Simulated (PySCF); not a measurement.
Gas-phase reaction: Al₂H₆ + 2 C₄H₆ (cyclic) → 2 AlCH₃ + 2 C₃H₆ (cyclic)

Computed with PySCF and rigid-rotor harmonic-oscillator thermochemistry at 1 bar. † marks an energy on the PBE0/def2-TZVP geometry and frequencies; other levels use their own. MP2 and CCSD(T) freeze the core. 6-31G* has spherical d functions here. All species are closed-shell singlets. Al₂H₆, AlCH₃: computed as isolated molecules; such fragments, hydroxides, amides, oligomers or adducts are transient or little studied in the gas. MP2 isn't extrapolated to the basis-set limit; its ΔH°(298 K) is 40.5 kJ in def2-SVP and 31.7 kJ in def2-TZVPP. CCSD(T) isn't extrapolated to the basis-set limit; its ΔH°(298 K) is 34.8 kJ in def2-SVP and 27.2 kJ in def2-TZVPP. The harmonic model lacks anharmonicity and excited electronic states, which grow with temperature; levels with a mode under 35 cm⁻¹ are left out.

```csv
level,"ΔE electronic, kJ","ΔH°(298 K), kJ","ΔS°(298 K), J/K","ΔG°(2000 K), kJ"
CCSD(T)/def2-TZVPP†,-12,27,155,-240
HF/6-31G*,-43,-1,155,-268
HF/def2-TZVP†,-22,17,155,-250
MP2/def2-TZVPP†,-8,32,155,-236
PBE/def2-SVP,5,42,156,-227
PBE0/def2-SVP†,-7,32,155,-236
```
ΔH° is lowest at HF/6-31G* and highest at PBE/def2-SVP. No reference value is set beside these.
